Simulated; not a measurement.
A run for the program: U-CCSD(T)/cc-pVDZ on NH3 (SMILES N), a point of a bond scan (R = 1.216 Å).

Input:
```yaml
crystal:
  periodic: [false, false, false]
  atoms:
    - {symbol: N, position_ang: [0.00036149, -0.00090697, 0.11164536]}
    - {symbol: H, position_ang: [-0.70275615, -0.88467318, -0.33987308]}
    - {symbol: H, position_ang: [-0.34890627, 0.87822083, -0.25226163]}
    - {symbol: H, position_ang: [0.93194570, -0.13449320, -0.26463585]}
basis:
  gaussian:
    orbitals: cc-pVDZ
correlation: {method: ccsd_t, electrons: outside_noble_gas}
scf: {omitted_lower_state_checks: [cluster_reference]}
magnetization: {spin_polarized: true, initial_magnetization: 0}
```

Program output:

```
WARN dft: RAYON_NUM_THREADS=2 ignored (pool sized by the plan → 2); use --threads N
Functional definition: HF
these checks for a lower state are left out or cut short: cluster_reference
integrals: 0.01 GiB planned
266 factors; integrals over basis functions are off by at most 1.1e-3 eV
mean field: 0.05 GiB planned
mean field evaluation 1: about -1526.9402 eV, gradient 1.8e1 eV
mean field evaluation 2: about -1526.9399 eV, gradient 1.8e1 eV
mean field evaluation 4: about -1528.4216 eV, gradient 1.1e0 eV
mean field evaluation 8: about -1528.4334 eV, gradient 3.3e-3 eV
mean field -1528.43341672 eV, -56.1688920552 hartree, gradient 3.4e-6 eV, S^2 0.000000; 0 other end points of the search recorded, 0 dependent functions left out
1 core orbitals not correlated
reference -1528.43341672 eV, -56.1688920552 hartree; 4, 4 occupied and 24, 24 virtual orbitals, 266 factors
second order -5.18958791 eV of doubles, -0.00000000 eV of singles
coupled cluster: 0.06 GiB planned
cycle   1  -5.48856245 eV  change   -3.0e-1 eV  update   4.1e-2
cycle   2  -5.63764395 eV  change   -1.5e-1 eV  update   1.4e-2
cycle   3  -5.65722196 eV  change   -2.0e-2 eV  update   4.2e-3
cycle   4  -5.65757952 eV  change   -3.6e-4 eV  update   1.2e-3
cycle   5  -5.65745800 eV  change    1.2e-4 eV  update   4.5e-4
cycle   6  -5.65749968 eV  change   -4.2e-5 eV  update   1.7e-4
cycle   7  -5.65748052 eV  change    1.9e-5 eV  update   4.9e-5
cycle   8  -5.65747028 eV  change    1.0e-5 eV  update   1.0e-5
cycle   9  -5.65747167 eV  change   -1.4e-6 eV  update   2.4e-6
perturbative correction -0.11663597 eV, -0.0042862930 hartree
Total energy: -1534.20752437 eV, -56.3810865973 hartree
Checks for a lower state left out: cluster_reference
```

The run converged.

Cost: around 0.3 core-seconds (rough).
